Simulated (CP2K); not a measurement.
# S2F2 (Difluorodisulfane): Pade/SZV-MOLOPT-SR-GTH (core potential), part 2 of 2

CP2K 2026.2. The steps go on from the part before.

## 3. The distorted shape, same level

File calc.inp:

```
&FORCE_EVAL
   METHOD Quickstep
   &DFT
      BASIS_SET_FILE_NAME BASIS_MOLOPT
      POTENTIAL_FILE_NAME GTH_POTENTIALS
      CHARGE 0
      MULTIPLICITY 1
      ! Quickstep
      &QS
         METHOD GPW
         EPS_DEFAULT 1.0E-10
      &END QS
      &MGRID
         CUTOFF 400
         REL_CUTOFF 50
         NGRIDS 4
      &END MGRID
      &POISSON
         PERIODIC NONE
         POISSON_SOLVER MULTIPOLE
      &END POISSON
      &SCF
         SCF_GUESS ATOMIC
         EPS_SCF 1.0E-06
         MAX_SCF 40
         &OT ON
            MINIMIZER CG
            PRECONDITIONER FULL_SINGLE_INVERSE
         &END OT
         &OUTER_SCF
            EPS_SCF 1.0E-06
            MAX_SCF 10
         &END OUTER_SCF
      &END SCF
      ! functional
      &XC
         &XC_FUNCTIONAL PADE
         &END XC_FUNCTIONAL
      &END XC
      ! extra output
      &PRINT
         &MOMENTS
            PERIODIC F
            REFERENCE COM
            MAX_MOMENT 1
         &END MOMENTS
         &MO_CUBES
            NLUMO 3
            NHOMO -1
            WRITE_CUBE F
         &END MO_CUBES
         &HIRSHFELD OFF
         &END HIRSHFELD
      &END PRINT
   &END DFT
   &SUBSYS
      ! vacuum box
      &CELL
         ABC [angstrom] 10.1 8.1 10.4
         PERIODIC NONE
      &END CELL
      &COORD
         SCALED T
         F    0.34557941   0.44647864   0.33902846
         S    0.47588436   0.56550086   0.33799192
         S    0.62565267   0.43703914   0.38103519
         F    0.65442059   0.43449914   0.66200808
      &END COORD
      &KIND F
         BASIS_SET SZV-MOLOPT-SR-GTH-q7
         POTENTIAL GTH-PADE-q7
      &END KIND
      &KIND S
         BASIS_SET SZV-MOLOPT-SR-GTH-q6
         POTENTIAL GTH-PADE-q6
      &END KIND
   &END SUBSYS
&END FORCE_EVAL

&GLOBAL
   PROJECT_NAME calc
   RUN_TYPE ENERGY
   PRINT_LEVEL MEDIUM
&END GLOBAL
```

Command:

```bash
OMP_NUM_THREADS=1 cp2k.psmp -i calc.inp -o calc.out
```

Log:

```text
CP2K| version string:                                       CP2K version 2026.2
 CP2K| Input file name                                                  calc.inp

 GLOBAL| Basis set file name                                        BASIS_MOLOPT
 GLOBAL| Potential file name                                      GTH_POTENTIALS
 GLOBAL| Coordinate file name                                      __STD_INPUT__
 GLOBAL| Method name                                                        CP2K
 GLOBAL| Project name                                                       calc
 GLOBAL| Run type                                                         ENERGY
 GLOBAL| FFT library                                                       FFTW3
 GLOBAL| Diagonalization library                                       ScaLAPACK
 GLOBAL| Global print level                                               MEDIUM
 GLOBAL| Total number of message passing processes                             1
 GLOBAL| Number of threads for this process                                    1
 GLOBAL| CPU model name                                                  UNKNOWN

 CELL| Volume [angstrom^3]:                                           850.824000
 CELL| Vector a [angstrom]:      10.100     0.000     0.000   |a| =    10.100000
 CELL| Vector b [angstrom]:       0.000     8.100     0.000   |b| =     8.100000
 CELL| Vector c [angstrom]:       0.000     0.000    10.400   |c| =    10.400000
 CELL| Angle (b,c), alpha [degree]:                                    90.000000
 CELL| Angle (a,c), beta  [degree]:                                    90.000000
 CELL| Angle (a,b), gamma [degree]:                                    90.000000
 CELL| Numerically orthorhombic:                                             YES
 CELL| Periodicity                                                          NONE

 GENERATE|  Preliminary Number of Bonds generated:                             0
 GENERATE|  Achieved consistency in connectivity generation.

 PW_GRID| Information for grid number                                          1
 PW_GRID| Cutoff [a.u.]                                                     29.4
 PW_GRID| spherical cutoff:                                                   NO
 PW_GRID|   Bounds   1              0      49                Points:          50
 PW_GRID|   Bounds   2              0      49                Points:          50
 PW_GRID|   Bounds   3              0      49                Points:          50
 PW_GRID| Volume element (a.u.^3)  0.4593E-01     Volume (a.u.^3)      5741.6450
 PW_GRID| Grid span                                                    HALFSPACE

 DFT| Spin restricted Kohn-Sham (RKS) calculation                            RKS
 DFT| Multiplicity                                                             1
 DFT| Number of spin states                                                    1
 DFT| Charge                                                                   0
 DFT| Self-interaction correction (SIC)                                       NO
 DFT| Cutoffs: density                                              1.000000E-10
 DFT|          gradient                                             1.000000E-10
 DFT|          tau                                                  1.000000E-10
 DFT|          cutoff_smoothing_range                               0.000000E+00
 DFT| XC density smoothing                                                  NONE
 DFT| XC derivatives                                                          PW

 FUNCTIONAL| PADE:

 QS| Method:                                                                 GPW
 QS| Density plane wave grid type                        NON-SPHERICAL FULLSPACE
 QS| Number of grid levels:                                                    4
 QS| Density cutoff [a.u.]:                                                200.0
 QS| Multi grid cutoff [a.u.]: 1) grid level                               200.0
 QS|                           2) grid level                                66.7
 QS|                           3) grid level                                22.2
 QS|                           4) grid level                                 7.4
 QS| Grid level progression factor:                                          3.0
 QS| Relative density cutoff [a.u.]:                                        25.0
 QS| Interaction thresholds: eps_pgf_orb:                                1.0E-05
 QS|                         eps_filter_matrix:                          0.0E+00
 QS|                         eps_core_charge:                            1.0E-12
 QS|                         eps_rho_gspace:                             1.0E-10
 QS|                         eps_rho_rspace:                             1.0E-10
 QS|                         eps_gvg_rspace:                             1.0E-05
 QS|                         eps_ppl:                                    1.0E-02
 QS|                         eps_ppnl:                                   1.0E-07

 ATOMIC KIND INFORMATION

  1. Atomic kind: F                                     Number of atoms:       2

     Orbital Basis Set                                      SZV-MOLOPT-SR-GTH-q7

       Number of orbital shell sets:                                           1
       Number of orbital shells:                                               2
       Number of primitive Cartesian functions:                                5
[... 120 lines left out ...]
  Step     Update method      Time    Convergence         Total energy    Change
[... 5 lines left out ...]
  Decoupling Energy:                                               0.0017332396
[... 5 lines left out ...]
  Decoupling Energy:                                               0.0017206492
[... 5 lines left out ...]
  Decoupling Energy:                                               0.0007072434
[... 5 lines left out ...]
  Decoupling Energy:                                               0.0027867979
[... 5 lines left out ...]
  Decoupling Energy:                                               0.0025179653
[... 5 lines left out ...]
  Decoupling Energy:                                               0.0023141241
[... 5 lines left out ...]
  Decoupling Energy:                                               0.0023547476
[... 5 lines left out ...]
  Decoupling Energy:                                               0.0024764862
[... 5 lines left out ...]
  Decoupling Energy:                                               0.0024931540
[... 5 lines left out ...]
  Decoupling Energy:                                               0.0024365318
[... 5 lines left out ...]
  Decoupling Energy:                                               0.0025229355
[... 5 lines left out ...]
  Decoupling Energy:                                               0.0023384853
[... 5 lines left out ...]
  Decoupling Energy:                                               0.0024447409
[... 5 lines left out ...]
  Decoupling Energy:                                               0.0023552001
[... 5 lines left out ...]
  Decoupling Energy:                                               0.0023925814
[... 5 lines left out ...]
  Decoupling Energy:                                               0.0023980994
[... 5 lines left out ...]
  Decoupling Energy:                                               0.0023892309
[... 5 lines left out ...]
  Decoupling Energy:                                               0.0023952862
[... 5 lines left out ...]
  Decoupling Energy:                                               0.0023894309
[... 5 lines left out ...]
  Decoupling Energy:                                               0.0023924750
[... 5 lines left out ...]
  Decoupling Energy:                                               0.0023899203
[... 5 lines left out ...]
  Decoupling Energy:                                               0.0023904525
[... 5 lines left out ...]
  Decoupling Energy:                                               0.0023913599
[... 5 lines left out ...]
  Decoupling Energy:                                               0.0023905193
[... 5 lines left out ...]
  Decoupling Energy:                                               0.0023912814
[... 5 lines left out ...]
  Decoupling Energy:                                               0.0023906175
[... 14 lines left out ...]
  Hartree energy:                                              71.13355527675262
[... 4 lines left out ...]
  outer SCF iter =    1 RMS gradient =   0.35E-04 energy =        -68.3817399492
[... 15 lines left out ...]
  Decoupling Energy:                                               0.0023901130
[... 5 lines left out ...]
  Decoupling Energy:                                               0.0023905800
[... 5 lines left out ...]
  Decoupling Energy:                                               0.0023906109
[... 5 lines left out ...]
  Decoupling Energy:                                               0.0023907682
[... 5 lines left out ...]
  Decoupling Energy:                                               0.0023907430
     - OT LS       0.78E-01    0.1                      -68.3817400088
  Decoupling Energy:                                               0.0023907326
     8 OT CG       0.78E-01    0.2     0.00000537       -68.3817400088 -4.12E-10
  Decoupling Energy:                                               0.0023908231
     - OT LS       0.56E-01    0.1                      -68.3817400090
  Decoupling Energy:                                               0.0023907975
     9 OT CG       0.56E-01    0.2     0.00000357       -68.3817400090 -1.68E-10
  Decoupling Energy:                                               0.0023907872
     - OT LS       0.73E-01    0.1                      -68.3817400091
  Decoupling Energy:                                               0.0023907842
    10 OT CG       0.73E-01    0.2     0.00000222       -68.3817400091 -9.64E-11
  Decoupling Energy:                                               0.0023907885
     - OT LS       0.85E-01    0.1                      -68.3817400091
  Decoupling Energy:                                               0.0023907892
    11 OT CG       0.85E-01    0.2     0.00000180       -68.3817400091 -4.34E-11
  Decoupling Energy:                                               0.0023907789
     - OT LS       0.89E-01    0.1                      -68.3817400092
  Decoupling Energy:                                               0.0023907784
    12 OT CG       0.89E-01    0.2     0.00000123       -68.3817400092 -2.98E-11
  Decoupling Energy:                                               0.0023907867
     - OT LS       0.70E-01    0.1                      -68.3817400092
  Decoupling Energy:                                               0.0023907850
    13 OT CG       0.70E-01    0.2     0.00000103       -68.3817400092 -1.08E-11
  Decoupling Energy:                                               0.0023907835
     - OT LS       0.78E-01    0.1                      -68.3817400092
  Decoupling Energy:                                               0.0023907833
    14 OT CG       0.78E-01    0.2     0.00000060       -68.3817400092 -8.50E-12

  *** SCF run converged in    14 steps ***

  Electronic density on regular grids:        -26.0000001648       -0.0000001648
  Core density on regular grids:               25.9999999985       -0.0000000015
  Total charge density on r-space grids:       -0.0000001663
  Total charge density g-space grids:          -0.0000001663

  Overlap energy of the core charge distribution:               0.00000001944351
  Self energy of the core charge distribution:               -174.86789961938717
  Core Hamiltonian energy:                                     49.15645290165216
  Hartree energy:                                              71.13352241174971
  Exchange-correlation energy:                                -13.80381572265346

  Total energy:                                               -68.38174000919525

  outer SCF iter =    2 RMS gradient =   0.60E-06 energy =        -68.3817400092
  outer SCF loop converged in   2 iterations or  106 steps

 !-----------------------------------------------------------------------------!
                     Mulliken Population Analysis

 #  Atom  Element  Kind  Atomic population                           Net charge
       1     F        1          7.374296                             -0.374296
       2     S        2          5.449426                              0.550574
       3     S        2          5.753268                              0.246732
       4     F        1          7.423010                             -0.423010
 # Total charge                             26.000000                  0.000000

 !-----------------------------------------------------------------------------!

 ELECTRIC/MAGNETIC MOMENTS
  Reference Point [Bohr]             10.15158280      7.32668402      8.09660894
  Charges
    Electronic=    -26.00000000    Core=    26.00000000    Total=     0.00000000
  Dipoles are based on the traditional operator.
  Dipole moment [Debye]
    X= -0.3137520E+00 Y=  0.1933078E+01 Z= -0.6104691E+01  Total=      6.4111222

  Eigenvalues of the occupied subspace spin            1
 ---------------------------------------------
      -1.09687244     -0.81293008     -0.79139497     -0.55383703
      -0.41741333     -0.39132237     -0.38214583     -0.28014589
      -0.27903901     -0.20772428     -0.17525964     -0.13721249
      -0.13665086
 Fermi Energy [eV] :   -3.718459

  Using OT eigensolver for additional unoccupied orbitals spin            1
  Lowest Eigenvalues of the unoccupied subspace spin            1
 -----------------------------------------------------
 OT| Eigensolver reached convergence in 1 iterations
      -0.13815091     -0.02705896      0.06191628

 HOMO - LUMO gap [eV] :   -0.040819

 ENERGY| Total FORCE_EVAL ( QS ) energy [hartree]            -68.381740009195255

 MEMORY| Estimated peak process memory [MiB]                                 641

 -------------------------------------------------------------------------------
 ----                             MULTIGRID INFO                            ----
 -------------------------------------------------------------------------------
 count for grid        1:            758          cutoff [a.u.]          200.00
 count for grid        2:            504          cutoff [a.u.]           66.67
 count for grid        3:            238          cutoff [a.u.]           22.22
 count for grid        4:             35          cutoff [a.u.]            7.41
 total gridlevel count  :           1535

 -------------------------------------------------------------------------------
 -                                                                             -
 -                                T I M I N G                                  -
 -                                                                             -
 -------------------------------------------------------------------------------
 SUBROUTINE                       CALLS  ASD         SELF TIME        TOTAL TIME
                                MAXIMUM       AVERAGE  MAXIMUM  AVERAGE  MAXIMUM
 CP2K                                 1  1.0    0.079    0.079   21.683   21.683
 qs_energies                          1  2.0    0.000    0.000   21.306   21.306
 scf_env_do_scf                       1  3.0    0.000    0.000   21.071   21.071
 scf_env_do_scf_inner_loop          106  4.0    0.007    0.007   20.714   20.714
 fft_wrap_pw1pw2                    806  8.9    0.010    0.010   13.178   13.178
 fft_wrap_pw1pw2_200                323  9.7    0.099    0.099   11.820   11.820
 qs_ks_update_qs_env                108  5.0    0.001    0.001   10.780   10.780
 rebuild_ks_matrix                  106  6.0    0.000    0.000   10.776   10.776
 qs_ks_build_kohn_sham_matrix       106  7.0    0.010    0.010   10.775   10.775
 qs_rho_update_rho_low              107  5.0    0.000    0.000   10.052   10.052
 calculate_rho_elec                 107  6.0    0.485    0.485   10.052   10.052
 density_rs2pw                      107  7.0    0.005    0.005    9.196    9.196
 fft3d_s                            807 10.9    7.728    7.728    7.737    7.737
 pw_gather_s                        483 10.3    3.991    3.991    3.991    3.991
 sum_up_and_integrate                54  8.0    0.001    0.001    3.285    3.285
 -------------------------------------------------------------------------------

 -------------------------------------------------------------------------------
```

Wall time 22 s (1 thread of Arm Neoverse V2, shared host); peak memory 0.62 GiB.

## 4. Summary of results

This closing draws on all 2 parts.

At Pade/SZV-MOLOPT-SR-GTH (core potential):

| quantity | value |
| --- | --- |
| first shape: total energy | -68.43328 Eh |
| first shape: dipole moment | 2.72 D |
| first shape: HOMO energy | -4.25 eV |
| first shape: LUMO energy | 0.55 eV |
| first shape: HOMO–LUMO gap | 4.80 eV |
| distorted shape: total energy | -68.38174 Eh |
| distorted shape: dipole moment | 6.41 D |
| energy change with the S3–F4 bond stretched from 1.631 to 2.937 Å | 1.402 eV |

In words: One bond (distorted shape) is far stretched, which a spin-restricted single reference describes badly; a broken-symmetry solution may lie lower. With the S3–F4 bond stretched from 1.631 to 2.937 Å the energy rises by 1.40 eV (32 kcal/mol). The first shape isn't relaxed at this level, so the change isn't measured from a minimum. A restricted reference can't describe the breaking bond well at this length. The minimal basis adds a large error of its own.
